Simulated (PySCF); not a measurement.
Job file and geometry (Å, from GFN2-xTB) of an NMR shielding run on `CS/C(F)=C/F`, C3H4F2S, GIAO PBE0/pcSseg-1 NMR shielding, non-relativistic, gas phase in PySCF 2.14.0, density-fitted response routines; density fitting, a coarse starting grid and PySCF grid level 2 are the driver's defaults:

```
{"job": {"kind": "nmr", "xc": "PBE0", "basis": "pcSseg-1"}, "charge": 0, "multiplicity": 1}
C     -1.907326     0.013683    -0.054792
S     -0.444364     1.006973    -0.483436
C      0.832736    -0.094345     0.027341
F      0.426085    -1.294980     0.457326
C      2.118083     0.242997    -0.020071
F      3.099521    -0.593613     0.348234
H     -2.766851     0.615731    -0.330208
H     -1.912549    -0.184774     1.012610
H     -1.898668    -0.912489    -0.621343
H      2.462216     1.205471    -0.358189
```

**Question.** What does the program print?

**Answer.** 
```
coarse grid: 9536 points
cycle   1  E = -713.9320032229  dE =  7.653e-01  |g| = 5.549e-01  |ddm| = 2.906e+00
cycle   2  E = -713.8710901722  dE =  6.091e-02  |g| = 8.356e-01  |ddm| = 8.828e-01
cycle   3  E = -713.9826127787  dE = -1.115e-01  |g| = 7.229e-02  |ddm| = 6.076e-01
cycle   4  E = -713.9835704311  dE = -9.577e-04  |g| = 2.754e-02  |ddm| = 8.438e-02
cycle   5  E = -713.9837133190  dE = -1.429e-04  |g| = 1.237e-02  |ddm| = 3.282e-02
cycle   6  E = -713.9837474168  dE = -3.410e-05  |g| = 1.848e-03  |ddm| = 1.183e-02
cycle   7  E = -713.9837481504  dE = -7.336e-07  |g| = 2.929e-04  |ddm| = 1.818e-03
final grid: 90072 points
cycle   8  E = -714.0341711545  dE = -2.666e-05  |g| = 8.168e-03  |ddm| = 2.364e-02
cycle   9  E = -714.0341609790  dE =  1.018e-05  |g| = 1.086e-02  |ddm| = 1.415e-02
cycle  10  E = -714.0341863036  dE = -2.532e-05  |g| = 8.363e-04  |ddm| = 7.991e-03
cycle  11  E = -714.0341863993  dE = -9.576e-08  |g| = 2.467e-04  |ddm| = 7.190e-04
cycle  12  E = -714.0341864101  dE = -1.076e-08  |g| = 6.014e-05  |ddm| = 2.618e-04
cycle  13  E = -714.0341864109  dE = -8.722e-10  |g| = 2.038e-05  |ddm| = 7.888e-05
converged SCF energy = -714.0341864109

GIAO shielding tensors (ppm)
atom      isotropic    diamagn.    paramagn.     s11        s22        s33       span
  0 C      170.908     249.510     -78.602    160.916    166.500    185.309     24.393
  1 S      529.284    1056.127    -526.843    386.548    396.372    804.931    418.383
  2 C       30.880     254.329    -223.449    -39.364     57.712     74.293    113.657
  3 F      316.480     474.423    -157.943    253.221    276.768    419.450    166.230
  4 C       47.611     248.923    -201.313    -31.130     84.888     89.074    120.203
  5 F      344.499     467.605    -123.105    266.755    312.041    454.703    187.948
  6 H       29.805      28.349       1.457     25.163     26.569     37.683     12.520
  7 H       29.159      29.525      -0.365     23.801     27.168     36.510     12.709
  8 H       29.092      29.485      -0.394     23.658     27.280     36.337     12.678
  9 H       25.183      29.643      -4.460     22.025     23.923     29.600      7.574
```

**Question.** Turn these shieldings into chemical shifts. References, each an isolated molecule treated in the same way: $^{13}$C (σ = 186.93 ppm) and $^{1}$H (σ = 31.72 ppm) against TMS; $^{33}$S (σ = 503.73 ppm) vs CS2; $^{19}$F (σ = 170.95 ppm) vs CFCl3.

**Answer.** Averaging equivalent atoms: C 2: 156.0; C 4: 139.3; C 0: 16.0; S 1: -26; F 3: -145.5; F 5: -173.6; H 9: 6.53; H 6/7/8: 2.36 ppm. Unscaled 19F shifts against computed CFCl3 carry errors that often reach 10 to 50 ppm.

Size and cost of the density-fitted run: 129 basis functions, 18 s wall time on 1 thread of an x86-64 server CPU, shared host.
